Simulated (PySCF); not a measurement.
How exact exchange moves a shielding

Molecule: `Cc1ccco1`, C5H6O.

Bonds (- single, = double, # triple, : aromatic): C1-C2 1.481 Å, C2:C3 1.366 Å, C3:C4 1.431 Å, C4:C5 1.361 Å, C5:O6 1.350 Å, O6:C2 1.354 Å. C1 carries H7, H8, H9; C3 carries H10; C4 carries H11; C5 carries H12.

GIAO shieldings (ppm, equivalent atoms averaged) in PySCF on the PBE0-D3(BJ)/def2-SVP geometry, basis pcSseg-2, gas phase, non-relativistic:

```tsv
functional	exact exchange (%)	σ(O6)
BLYP	0	7.8
BP86	0	11.5
PBE	0	10.1
B3LYP	20	14.8
PBE0	25	18.8
BHandHLYP	50	27.5
HF	100	56.0
```

Problem. Fit each shielding as a line in the percentage of exact exchange.

Solution. σ(O6) = 8.3 + 0.45 x (rms 2.3 ppm). The functionals also differ in their semilocal parts, which the line can't hold; Hartree–Fock has no correlation at all.

Problem. What does the line predict for mPW1PW91 (25 %), and what does the run give?

Solution. σ(O6): 19.6 predicted, 18.4 computed ppm.

Cost: 8 timed runs behind this (inputs of 12 atoms) took 19 to 53 s of wall time each (median 29 s), on one thread of Arm Neoverse V1 or Arm Neoverse V2 (where recorded). Some hosts were shared with other jobs.
